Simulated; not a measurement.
# C₅H₉Cl, SMILES CC(C)/C=C/Cl: a ranking of conformers

Computed with an electronic-structure code, Python API.

`run_conformers.py`:
```python
"""Conformer energies of C5H9Cl."""

import dft as az
from rdkit import Chem
from rdkit.Chem import AllChem

BASIS_SET = "cc-pVDZ"
XC = "PBE"


def main() -> None:
    rd = Chem.AddHs(Chem.MolFromSmiles("CC(C)/C=C/Cl"))
    ids = list(AllChem.EmbedMultipleConfs(rd, numConfs=20, randomSeed=881, pruneRmsThresh=0.4))
    field = [energy for _, energy in AllChem.MMFFOptimizeMoleculeConfs(rd)]
    distinct = {round(e, 2): i for i, e in zip(ids, field)}
    chosen = sorted(distinct.items())[:4]
    found = []
    for force_field, index in chosen:
        geometry = az.Crystal.molecule()
        for atom, xyz in zip(rd.GetAtoms(), rd.GetConformer(index).GetPositions()):
            geometry = geometry.atom(atom.GetSymbol(), xyz.round(5).tolist())
        setup = geometry.calculation().basis(gaussian=BASIS_SET).functional(XC)
        found.append(setup.run(threads=1, backend="cpu").report["free_energy_ev"])
    print("conformer   MMFF (kcal/mol)   this level (kcal/mol)")
    for (force_field, index), e in zip(chosen, found):
        print(f"{index:9d} {force_field - chosen[0][0]:17.2f} {23.060548 * (e - min(found)):17.3f}")


if __name__ == "__main__":
    main()
```

```console
$ python run_conformers.py
conformer   MMFF (kcal/mol)   this level (kcal/mol)
        0              0.00             0.000
        2              0.41             0.583
```

The conformers keep their force-field geometries. Wall time of the script: 8.6 s on 1 thread of Arm Neoverse V2, with other jobs on the host, peak memory 0.31 GiB.
